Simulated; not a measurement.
# BHClO (SMILES O[B]Cl): levels of theory compared

We compute a comparison of 6 runs (U-r2SCAN0/STO-3G, U-wB97M-V/STO-3G, USVWN5/STO-3G, UCCSDT(Q)/STO-3G, UCCSDT/STO-3G, UCCSDTQ/STO-3G) of BHClO. 

The calculation is run with an electronic-structure code.

62 further runs of the same task are left out: 62 set aside as unsound or not needed.

**1. Starting point**

BHClO has 4 atoms, charge 0, and is taken as a doublet. SMILES: `O[B]Cl`. The H4–O1 distance was set to 2.403 Å, away from the relaxed value. At this shape a bond of the SMILES string is far longer than usual.

Bond lengths: O1–B2 1.334 Å, B2–Cl3 1.740 Å. Angles: O1–B2–Cl3 122.2°.

**2. The energy at U-r2SCAN0/STO-3G (run 1)**

File in.yaml:

```yaml
basis:
  gaussian:
    orbitals: STO-3G
crystal:
  periodic: [false, false, false]
  atoms:
    - {symbol: O, position_ang: [0.618499, -1.031529, 0.171487]}
    - {symbol: B, position_ang: [-0.357001, -1.157029, 1.073387]}
    - {symbol: Cl, position_ang: [-0.484301, -2.545829, 2.113687]}
    - {symbol: H, position_ang: [0.497000, 1.006200, -1.096500]}
magnetization:
  spin_polarized: true
  initial_magnetization: 1
hamiltonian:
  xc: {name: r2SCAN0}
accuracy: high
```

Run with:

```console
$ dft run in.yaml --threads 1 --pin off --max-ram 2610MiB --events-out events.jsonl --progress --plain --runs-dir runs
```

Log:

```text
Warning: RAYON_NUM_THREADS=1 ignored (pool sized by the plan → 1); use --threads N
Functional definition: r2SCAN0
  name "r2SCAN0"
  parameter a = 0.25
  parameter k0 = 0.174
  parameter k1 = 0.065
  parameter a1 = 4.9479
  exchange = (1 - a)*r2scan_x(k0 = k0, k1 = k1, a1 = a1) + a*exact_x
  correlation = r2scan_c
344 factors; integrals over basis functions are off by at most 2.8e-8 eV
mean field evaluation 1: about -15079.9230 eV, gradient 2.4e1 eV
mean field evaluation 2: about -15041.3934 eV, gradient 8.6e1 eV
mean field evaluation 4: about -15084.3231 eV, gradient 1.7e0 eV
mean field evaluation 8: about -15084.3156 eV, gradient 2.1e-2 eV
mean field evaluation 16: about -15084.3350 eV, gradient 3.5e-1 eV
mean field evaluation 32: about -15084.3628 eV, gradient 1.1e-3 eV
mean field -15084.36280448 eV, -554.3401085163 hartree, gradient 5.7e-8 eV, S^2 0.989046; 4 other end points of the search recorded, 0 dependent functions left out
reference -15084.36280510 eV, -554.3401085389 hartree; 16, 15 occupied and 4, 5 virtual orbitals, 344 factors
Total energy: -15084.36280510 eV, -554.3401085389 hartree
```

Wall time 9 s (1 thread of Arm Neoverse V1, shared host); peak memory 0.21 GiB.

**3. The energy at U-wB97M-V/STO-3G (run 2)**

Changes to in.yaml since step 2:

```diff
@@ -1,4 +1 @@
-basis:
-  gaussian:
-    orbitals: STO-3G
 crystal:
@@ -10,2 +7,5 @@
     - {symbol: H, position_ang: [0.497000, 1.006200, -1.096500]}
+basis:
+  gaussian:
+    orbitals: STO-3G
 magnetization:
@@ -14,3 +14,3 @@
 hamiltonian:
-  xc: {name: r2SCAN0}
+  xc: {name: wB97M-V}
 accuracy: high
```

Run with:

```console
$ dft run in.yaml --threads 1 --pin off --max-ram 2610MiB --events-out events.jsonl --progress --plain --runs-dir runs
```

Log, shortened:

```text
Warning: RAYON_NUM_THREADS=1 ignored (pool sized by the plan → 1); use --threads N
Functional definition: wB97M-V
  name "wB97M-V"
[...]
  gx(w, u) = 1 - cx + cx01*u + cx10*w
  gss(w, u) = css00 + css04*u^4 + css10*w + css20*w^2 + css43*w^4*u^3
  gos(w, u) = cos00 + cos10*w + (cos20 + cos21*u)*w^2 + (cos60 + cos61*u)*w^6
[...]
      + integral(e_c_pw_mod_opposite_spin*gos(b97_w_opposite, b97_u_opposite)) + vv10(b, c)
344 factors; integrals over basis functions are off by at most 2.8e-8 eV
142 factors; integrals over basis functions are off by at most 7.2e-10 eV
[...]
mean field -15086.78664014 eV, -554.4291828340 hartree, gradient 3.0e-8 eV, S^2 0.750425; 2 other end points of the search recorded, 0 dependent functions left out
reference -15086.78664233 eV, -554.4291829145 hartree; 16, 15 occupied and 4, 5 virtual orbitals, 344 factors
Total energy: -15086.78664233 eV, -554.4291829145 hartree
```

It took 28 s on 1 thread of Arm Neoverse V1, shared host; peak memory 0.45 GiB.

Runs 3 to 4 aren't shown in full; the table further down has their settings and results.

**4. The energy at UCCSDT/STO-3G (run 5)**

File job.yaml:

```yaml
basis:
  gaussian:
    orbitals: STO-3G
crystal:
  periodic: [false, false, false]
  atoms:
    - symbol: O
      position_ang: [0.618499, -1.031529, 0.171487]
    - symbol: B
      position_ang: [-0.357001, -1.157029, 1.073387]
    - symbol: Cl
      position_ang: [-0.484301, -2.545829, 2.113687]
    - symbol: H
      position_ang: [0.497000, 1.006200, -1.096500]
magnetization:
  spin_polarized: true
  initial_magnetization: 1
correlation:
  method: ccsdt
  frozen_orbitals: {B: 1, Cl: 5, H: 0, O: 1}
accuracy: high
scf:
  omitted_lower_state_checks: [cluster_reference, increment]
```

Run with:

```console
$ dft run job.yaml --threads 1 --pin off --max-ram 2610MiB --events-out events.jsonl --progress --plain --runs-dir runs
```

Log:

```text
Warning: RAYON_NUM_THREADS=1 ignored (pool sized by the plan → 1); use --threads N
[... 16 lines left out ...]
7 core orbitals not correlated: weight in the atoms' cores, before any rotation towards them, 1.000 or more for the frozen orbitals, at most 0.000 for the correlated occupied ones
[... 53 lines left out ...]
Total energy: -15059.42249618 eV, -553.4235690914 hartree
Checks for a lower state left out: cluster_reference, increment
```

It took 1.7 s on 1 thread of Arm Neoverse V1, shared host.

**5. The energy at UCCSDTQ/STO-3G (run 6)**

File molecule.yaml:

```yaml
crystal:
  periodic: [false, false, false]
  atoms:
    - {symbol: O, position_ang: [0.618499, -1.031529, 0.171487]}
    - {symbol: B, position_ang: [-0.357001, -1.157029, 1.073387]}
    - {symbol: Cl, position_ang: [-0.484301, -2.545829, 2.113687]}
    - {symbol: H, position_ang: [0.497000, 1.006200, -1.096500]}
basis:
  gaussian: {orbitals: STO-3G}
magnetization: {spin_polarized: true, initial_magnetization: 1}
correlation: {method: ccsdtq, frozen_orbitals: {B: 1, Cl: 5, H: 0, O: 1}}
accuracy: high
scf: {omitted_lower_state_checks: [cluster_reference, increment]}
```

Run with:

```console
$ dft run molecule.yaml --threads 1 --pin off --max-ram 2610MiB --events-out events.jsonl --progress --plain --runs-dir runs
```

Log:

```text
Warning: RAYON_NUM_THREADS=1 ignored (pool sized by the plan → 1); use --threads N
[... 16 lines left out ...]
7 core orbitals not correlated: weight in the atoms' cores, before any rotation towards them, 1.000 or more for the frozen orbitals, at most 0.000 for the correlated occupied ones
[... 50 lines left out ...]
Total energy: -15059.39587550 eV, -553.4225907993 hartree
Checks for a lower state left out: cluster_reference, increment
```

Run time: 91 s. Hardware: 1 thread of Arm Neoverse V1, shared host; peak memory 0.54 GiB.

**6. The series**

```csv
run,level,frozen core orbitals,energy (Eh),⟨S²⟩,wall time
1,U-r2SCAN0/STO-3G,–,-554.340109,0.989,9 s
2,U-wB97M-V/STO-3G,–,-554.429183,0.750,28 s
3,USVWN5/STO-3G,–,-552.027213,0.751,0.95 s
4,UCCSDT(Q)/STO-3G,7,-553.424850,1.530,2.1 s
5,UCCSDT/STO-3G,7,-553.423569,1.530,1.7 s
6,UCCSDTQ/STO-3G,7,-553.422591,1.530,91 s
```

**7. Results**

```
                                          quantity          value
                               run 6: total energy  -553.42259 Eh
run 6: correlation energy (7 core orbitals frozen)     -140.5 mEh
          run 6: ⟨S²⟩ of the reference determinant          1.530
                              run 6: T1 diagnostic          0.108
```

What this shows: Totals of different functionals can't be ranked against each other. In runs 1, 2, 3, 4, 5, 6 the basis is minimal, so the values are rough. Spin contamination of the reference: run 4 ⟨S²⟩ = 1.53, run 5 ⟨S²⟩ = 1.53, run 6 ⟨S²⟩ = 1.53, run 1 ⟨S²⟩ = 0.99. Where it is this large, the reference is a mixture of spin states, and values that rest on it are in doubt. All runs together took 2.2 min, the longest 91 s.
